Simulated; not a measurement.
2H MoTe₂ was calculated with PBE-D3(BJ) (plane waves, PAW). The runs warned that an interatomic distance lies near a switch of the dispersion term, which can move the relaxed cell.

Numerical settings: plane-wave cutoff 520 eV, 12×12×4 k mesh (along the axes of the cell as run), Fermi–Dirac smearing 0.01 eV, no spin polarisation, scalar-relativistic PAW data made under PBE.

Properties against volume:

Shape and atoms are relaxed at each volume.

```
V (Å³/atom)  P (GPa)  direct gap at Γ (eV)   c (Å)  a (Å)
-----------  -------  --------------------  ------  -----
23.201          2.18                 2.865  13.414  3.462
23.684          0.99                 2.863  13.548  3.480
24.167          0.00                 2.870  13.695  3.497
24.651         -0.81                 2.882  13.855  3.511
25.134         -1.44                 2.903  14.030  3.523
```

The fundamental gap (0.59 eV at the equilibrium volume, with added k points) lies elsewhere than Γ–Γ.

Note: the bulk modulus comes from volumes at which shape and atoms were relaxed.

Spin–orbit coupling is not included; with these elements it can move the gap by several tenths of an eV or more.
